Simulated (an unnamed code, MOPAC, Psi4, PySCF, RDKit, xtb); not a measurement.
Pair of molecules: CH4 (SMILES C) (first 5 atoms) with CH4 (SMILES C); geometry from B3LYP-D3(BJ)/def2-TZVP, rigid monomers moved along the line of their centres of mass till C1···C6 is 4.23 Å.
(charge 0, multiplicity 1):
```xyz
10

C      0.04221    -0.11212     0.06519
H     -0.06439    -1.09326     0.52546
H      0.07892    -0.21941    -1.01808
H     -0.80742     0.51079     0.34105
H      0.96165     0.35403     0.41628
C     -0.05486     0.14571     4.28528
H     -0.27111     1.10913     3.82603
H     -0.80611    -0.57921     3.97534
H      0.92926    -0.19426     3.96613
H     -0.07141     0.24664     5.36964
```

```csv
level,interaction energy (kJ/mol),"minus MP2/CBS(aug-cc-pVDZ, aug-cc-pVTZ) + ΔCCSD(T)/aug-cc-pVDZ"
MMFF94,-1.1,0.2
UFF,-2.1,-0.7
GFN-FF,-1.5,-0.1
AM1,0.4,1.8
PM3,-0.4,1.0
PM6,-0.1,1.3
PM7,-1.7,-0.3
GFN1-xTB,-1.3,0.1
GFN2-xTB,-1.3,0.0
HF/STO-3G (no counterpoise),0.1,1.5
HF/3-21G (no counterpoise),-0.2,1.2
HF/6-31G*,0.3,1.7
HF/6-31G* (no counterpoise),0.0,1.4
HF/aug-cc-pVDZ,0.3,1.7
HF/aug-cc-pVTZ,0.3,1.7
PBE/def2-TZVPPD,-0.7,0.7
PBE-D3(BJ)/def2-TZVPPD,-2.1,-0.7
PBE-D4/def2-TZVPPD,-2.0,-0.6
BP86/6-31G* (no counterpoise),1.1,2.5
r2SCAN/def2-TZVPPD,-0.7,0.7
r2SCAN-D3(BJ)/def2-TZVPPD,-1.5,-0.1
r2SCAN-D4/def2-TZVPPD,-1.4,0.0
B3LYP/3-21G (no counterpoise),0.0,1.4
B3LYP/6-31G*,0.7,2.1
B3LYP/6-31G* (no counterpoise),0.2,1.6
B3LYP/6-311+G** (no counterpoise),0.7,2.1
B3LYP/def2-TZVPPD,0.7,2.1
B3LYP-D3(BJ)/def2-TZVPPD,-1.2,0.1
B3LYP-D4/def2-TZVPPD,-1.1,0.3
PBE0/def2-TZVPPD,-0.4,1.0
PBE0-D3(BJ)/def2-TZVPPD,-1.9,-0.5
PBE0-D4/def2-TZVPPD,-1.8,-0.4
wB97X-V/def2-TZVPPD,-1.4,0.0
MP2/6-31G* (no counterpoise),-0.8,0.6
"MP2/CBS(aug-cc-pVDZ, aug-cc-pVTZ)",-1.3,0.1
SCS-MP2/aug-cc-pVDZ,-0.9,0.5
SCS-MP2/aug-cc-pVTZ,-0.9,0.5
CCSD(T)/aug-cc-pVDZ,-1.3,0.1
"MP2/CBS(aug-cc-pVDZ, aug-cc-pVTZ) + ΔCCSD(T)/aug-cc-pVDZ",-1.4,0.0
SAPT0/jun-cc-pV(D+d)Z,-0.7,0.7
```

 The comparison column counts from a level with limits of its own.

The rows run from -2.1 (PBE-D3(BJ)/def2-TZVPPD) to 1.1 kJ/mol (BP86/6-31G* (no counterpoise)). The dispersion term adds -1.4 in PBE-D3(BJ), -1.4 in PBE-D4, -0.8 in r2SCAN-D3(BJ). The 5 functionals in def2-TZVPPD without D3 or D4 span 2.0, from wB97X-V to B3LYP.

Counterpoise-corrected where a basis set is named; no monomer relaxation. Rows marked so take none. RDKit's UFF carries no charges.

Cores are frozen in the correlated methods. CBS(a, b) extrapolates the correlation energy as X⁻³ and adds the Hartree–Fock energy of set b. Rows in 3-21G, 6-311+G**, 6-31G*, STO-3G carry no dispersion term and start afresh at each structure (6-31G* with six Cartesian d functions). MP2/6-31G* freezes PySCF's default core. The state that AM1, PM3, PM6, PM7 reach isn't checked; PM7 holds dispersion and hydrogen-bond terms.

Codes used: unnamed code (Gaussian orbitals); MOPAC for AM1, PM3, PM6, PM7 (differences of heats of formation); Psi4 for SAPT; PySCF for 3-21G rows, 6-311+G** rows, 6-31G* rows, STO-3G rows, the dispersion terms; RDKit for the force fields; xtb for the GFN methods. Each number belongs to the level named beside it.

The unnamed code is an electronic-structure program.
